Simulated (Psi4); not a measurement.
C2H6O, charge -1, doublet, at the geometry of the source list (a state made from the parent by changing its charge; the spin is typed, not shown lowest) (a gas-phase anion, which may not be bound at this level); CCSD/6-31G in Psi4 1.11.

Here is a job for Psi4.
```
memory 2 GB

molecule mol {
-1 2
  C    -0.869300    0.226800    0.204600
  C     0.390900   -0.354800   -0.427200
  O     1.555500    0.358500   -0.078500
  H    -1.741900   -0.324600   -0.133500
  H    -0.980100    1.270700   -0.076700
  H    -0.816500    0.162100    1.290600
  H     0.493600   -1.413800   -0.145600
  H     0.333900   -0.291700   -1.516100
  H     1.633800    0.366700    0.882300
}

set basis 6-31g
set reference uhf

energy('ccsd')
print_variables()
```

Task: What does Psi4 print? Leave out banner, timings and long lists.

Result: 
```
   => Loading Basis Set <=

    Name: 6-31G
    Role: ORBITAL
    Keyword: BASIS

         ---------------------------------------------------------
                                   SCF
               by Justin Turney, Rob Parrish, Andy Simmonett
                          and Daniel G. A. Smith
                              UHF Reference
         ---------------------------------------------------------

  ==> Geometry <==

    Molecular point group: c1
    Full point group: C1

    Geometry (in Angstrom), charge = -1, multiplicity = 2:

       Center              X                  Y                   Z               Mass
    ------------   -----------------  -----------------  -----------------  -----------------
         C           -1.261414017088     0.140665946681     0.283298929282    12.000000000000
         C           -0.001214017088    -0.440934053319    -0.348501070718    12.000000000000
         O            1.163385982912     0.272365946681     0.000198929282    15.994914619570
         H           -2.134014017088    -0.410734053319    -0.054801070718     1.007825032230
         H           -1.372214017088     1.184565946681     0.001998929282     1.007825032230
         H           -1.208614017088     0.075965946681     1.369298929282     1.007825032230
         H            0.101485982912    -1.499934053319    -0.066901070718     1.007825032230
         H           -0.058214017088    -0.377834053319    -1.437401070718     1.007825032230
         H            1.241685982912     0.280565946681     0.960998929282     1.007825032230

  Running in c1 symmetry.

  Rotational constants: A =      1.15449  B =      0.30922  C =      0.27296 [cm^-1]
  Rotational constants: A =  34610.74165  B =   9270.16315  C =   8183.22333 [MHz]
  Nuclear repulsion =   81.937050178114106

  Charge       = -1
  Multiplicity = 2
  Electrons    = 27
  Nalpha       = 14
  Nbeta        = 13

  ==> Algorithm <==

  SCF Algorithm Type is PK.
  DIIS enabled.
  MOM disabled.
  Fractional occupation disabled.
  Guess Type is SAD.
  Energy threshold   = 1.00e-08
  Density threshold  = 1.00e-08
  Integral threshold = 1.00e-12

  ==> Primary Basis <==

  Basis Set: 6-31G
    Blend: 6-31G
    Number of shells: 27
    Number of basis functions: 39
    Number of Cartesian functions: 39
    Spherical Harmonics?: false
    Max angular momentum: 1

  ==> Integral Setup <==

  Using in-core PK algorithm.
   Calculation information:
      Number of atoms:                   9
      Number of AO shells:              27
      Number of primitives:             66
      Number of atomic orbitals:        39
      Number of basis functions:        39

      Integral cutoff                 1.00e-12
      Number of threads:                 1

  Performing in-core PK
  Using 609180 doubles for integral storage.
  We computed 70906 shell quartets total.
  Whereas there are 71631 unique shell quartets.

  ==> DiskJK: Disk-Based J/K Matrices <==

    J tasked:                  Yes
    K tasked:                  Yes
    wK tasked:                  No
    Schwarz Cutoff:          1E-12

  Minimum eigenvalue in the overlap matrix is 8.0445779381E-03.
  Reciprocal condition number of the overlap matrix is 1.6222110654E-03.
    Using symmetric orthogonalization.

  ==> Pre-Iterations <==

  SCF Guess: Superposition of Atomic Densities via on-the-fly atomic UHF (no occupation information).

   -------------------------
    Irrep   Nso     Nmo
   -------------------------
     A         39      39
   -------------------------
    Total      39      39
   -------------------------

  ==> Iterations <==

                        Total Energy        Delta E     RMS |[F,P]|

   @UHF iter SAD:  -153.33991017316797   -1.53340e+02   0.00000e+00
   @UHF iter   1:  -153.66345104077732   -3.23541e-01   1.28224e-02 ADIIS/DIIS
   @UHF iter   2:  -153.76873486100939   -1.05284e-01   7.65939e-03 ADIIS/DIIS
   @UHF iter   3:  -153.80431182789746   -3.55770e-02   1.21832e-03 ADIIS/DIIS
   @UHF iter   4:  -153.80750976807963   -3.19794e-03   5.63786e-04 ADIIS/DIIS
   @UHF iter   5:  -153.80868778789070   -1.17802e-03   3.36145e-04 ADIIS/DIIS
   @UHF iter   6:  -153.80962085061000   -9.33063e-04   1.45608e-04 ADIIS/DIIS
   @UHF iter   7:  -153.80984110628361   -2.20256e-04   6.45415e-05 DIIS
   @UHF iter   8:  -153.80987952820499   -3.84219e-05   3.78419e-05 DIIS
   @UHF iter   9:  -153.80989201693120   -1.24887e-05   2.39377e-05 DIIS
   @UHF iter  10:  -153.80989965183034   -7.63490e-06   1.11137e-05 DIIS
   @UHF iter  11:  -153.80990130831719   -1.65649e-06   5.10048e-06 DIIS
   @UHF iter  12:  -153.80990165648822   -3.48171e-07   2.25024e-06 DIIS
   @UHF iter  13:  -153.80990169957161   -4.30834e-08   1.09278e-06 DIIS
   @UHF iter  14:  -153.80990171018630   -1.06147e-08   4.37737e-07 DIIS
   @UHF iter  15:  -153.80990171082934   -6.43041e-10   1.82206e-07 DIIS
   @UHF iter  16:  -153.80990171095064   -1.21304e-10   7.52564e-08 DIIS
   @UHF iter  17:  -153.80990171097901   -2.83649e-11   2.78045e-08 DIIS
   @UHF iter  18:  -153.80990171098270   -3.69482e-12   1.32106e-08 DIIS
   @UHF iter  19:  -153.80990171098364   -9.37916e-13   3.92339e-09 DIIS
  Energy and wave function converged.

  ==> Post-Iterations <==

   @Spin Contamination Metric:   2.899755166E-03
   @S^2 Expected:                7.500000000E-01
   @S^2 Observed:                7.528997552E-01
   @S   Expected:                5.000000000E-01
   @S   Observed:                5.000000000E-01

    Orbital Energies [Eh]
    ---------------------

    Alpha Occupied:

[...]
    Alpha Virtual:

[...]
      39A      2.340596

    Beta Occupied:

[...]
      13A     -0.171070

    Beta Virtual:

[...]
    Final Occupation by Irrep:
              A
    DOCC [    13 ]
    SOCC [     1 ]
    NA   [    14 ]
    NB   [    13 ]

  @UHF Final Energy:  -153.80990171098364

   => Energetics <=

    Nuclear Repulsion Energy =             81.9370501781141058
[...]
    Total Energy =                       -153.8099017109836382
[...]
    Print MP2 Amps? =     No
    Analyze T2 Amps =     No
    Print Pair Ener =     No
    Local CC        =     No
    SCS-MP2         =     False
    SCSN-MP2        =     False
    SCS-CCSD        =     False

MP2 correlation energy -0.3201045690708978
                Solving CC Amplitude Equations
                ------------------------------
  Iter             Energy              RMS        T1Diag      D1Diag    New D1Diag    D2Diag
  ----     ---------------------    ---------   ----------  ----------  ----------   --------
     0        -0.320104569070898    0.000e+00    0.000000    0.000000    0.000000    0.000000
     1        -0.335456161600334    8.702e-02    0.012878    0.000000    0.000000    0.000000
     2        -0.347540699069062    3.505e-02    0.017392    0.000000    0.000000    0.000000
     3        -0.351190147553440    2.774e-02    0.023671    0.000000    0.000000    0.000000
     4        -0.351326179303887    1.789e-02    0.032148    0.000000    0.000000    0.000000
     5        -0.351271735145383    1.055e-02    0.039075    0.000000    0.000000    0.000000
     6        -0.351365089819985    4.986e-03    0.042760    0.000000    0.000000    0.000000
     7        -0.351358923916704    2.218e-03    0.043142    0.000000    0.000000    0.000000
     8        -0.351402840423658    1.213e-03    0.043457    0.000000    0.000000    0.000000
     9        -0.351418963127376    5.761e-04    0.043635    0.000000    0.000000    0.000000
    10        -0.351414014475049    2.935e-04    0.043618    0.000000    0.000000    0.000000
    11        -0.351417611413143    1.528e-04    0.043647    0.000000    0.000000    0.000000
    12        -0.351416886496242    7.606e-05    0.043646    0.000000    0.000000    0.000000
    13        -0.351418269391572    3.636e-05    0.043644    0.000000    0.000000    0.000000
    14        -0.351419240080318    1.603e-05    0.043645    0.000000    0.000000    0.000000
    15        -0.351419256420708    8.903e-06    0.043646    0.000000    0.000000    0.000000
    16        -0.351419225560956    4.827e-06    0.043648    0.000000    0.000000    0.000000
    17        -0.351419114231838    2.235e-06    0.043648    0.000000    0.000000    0.000000
    18        -0.351419121413874    1.266e-06    0.043648    0.000000    0.000000    0.000000
    19        -0.351419149016392    6.538e-07    0.043649    0.000000    0.000000    0.000000
    20        -0.351419158638070    3.574e-07    0.043649    0.000000    0.000000    0.000000
    21        -0.351419154918015    1.914e-07    0.043649    0.000000    0.000000    0.000000
    22        -0.351419151776966    9.271e-08    0.043649    0.000000    0.000000    0.000000

    Iterations converged.

    Largest TIA Amplitudes:
             13   0         0.2096418337
             13   3        -0.0418832171
             13   1        -0.0384159674
             13   6        -0.0221163320
             13   2         0.0175573059
             12   0         0.0112022868
             13   4         0.0107387100
             13  19        -0.0101978631
             12   4         0.0101341625
             11   0        -0.0085971447

    Largest Tia Amplitudes:
             12   0         0.0150986863
             11   7        -0.0097185158
             12   4        -0.0084402117
              9   5        -0.0079752855
             10   5         0.0075799799
             11   4         0.0071174586
              8   7        -0.0070740105
             12   6         0.0069756914
             11   5        -0.0068931897
             12   5         0.0058179508

    Largest TIJAB Amplitudes:
     13  10   6   0         0.0178884262
     13  11   5   0         0.0139665631
     13  12   5   0         0.0133024993
     12  11  20  18        -0.0103345753
     13   8   6   0         0.0099786277
     13   8   5   1        -0.0092553369
     13   6   6   0         0.0091947417
     13  12   6   0         0.0084104641
     13  11   9   0         0.0083682046
     13   8   5   0        -0.0083518272

    Largest Tijab Amplitudes:
     12  11  21  20        -0.0102894051
     12   8  23  21         0.0072988471
     12   8  21   7        -0.0071792081
     12  11  21  19         0.0070299977
      9   7   9   3         0.0069134641
     10   6  11   4         0.0065456545
     12   3  21   5         0.0062007828
      8   6   8   2        -0.0059263559
     12   3  25  21        -0.0055913815
      9   6   8   2         0.0055211141

    Largest TIjAb Amplitudes:
     12  12  20  21        -0.0286989445
     13  10   0   5         0.0241024976
      7   7   3   3        -0.0198033487
      9   9  15  16        -0.0182502655
     11  11  18  20        -0.0172230985
      9   9   2   2        -0.0168682146
      7   7   2   3        -0.0167421943
      8   8   6   7         0.0159780595
     13  11   0   7        -0.0159706920
     13  11   0   6        -0.0159121942

    SCF energy       (wfn)                    = -153.809901710983638
    Reference energy (file100)                = -153.809901710983667

    Opposite-spin MP2 correlation energy      =   -0.245593227297877
    Same-spin MP2 correlation energy          =   -0.074511341773020
    Singles MP2 correlation energy            =   -0.000000000000000
    MP2 correlation energy                    =   -0.320104569070898
      * MP2 total energy                      = -154.130006280054573

    Opposite-spin CCSD correlation energy     =   -0.285597372026882
    Same-spin CCSD correlation energy         =   -0.065821779750085
    Singles CCSD correlation energy           =    0.000000000000000
    CCSD correlation energy                   =   -0.351419151776966
      * CCSD total energy                     = -154.161320862760647

  Variable Map:
  ----------------------------------------------------------------------------
[...]
  Array Variable Map:
  ----------------------------------------------------------------------------
[...]
[...]
```
